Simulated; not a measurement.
Job for the program: U-r2SCAN/cc-pVTZ on CH2O2 (SMILES O=CO), a point of a bond scan (R = 1.069 Å).

Input:
```yaml
crystal:
  periodic: [false, false, false]
  atoms:
    - {symbol: O, position_ang: [-0.61348862, 0.97602168, 0.15784499]}
    - {symbol: C, position_ang: [-0.37364633, -0.18996972, 0.03505430]}
    - {symbol: O, position_ang: [0.84795257, -0.71189604, -0.16855699]}
    - {symbol: H, position_ang: [-1.11669459, -0.99665294, 0.07136674]}
    - {symbol: H, position_ang: [1.54635180, 0.09700239, -0.19874045]}
basis:
  gaussian:
    orbitals: cc-pVTZ
hamiltonian:
  xc: {name: r2SCAN}
magnetization: {spin_polarized: true, initial_magnetization: 0}
```

Problem. Give the final energy of this run.

Solution. -189.7370 hartree.
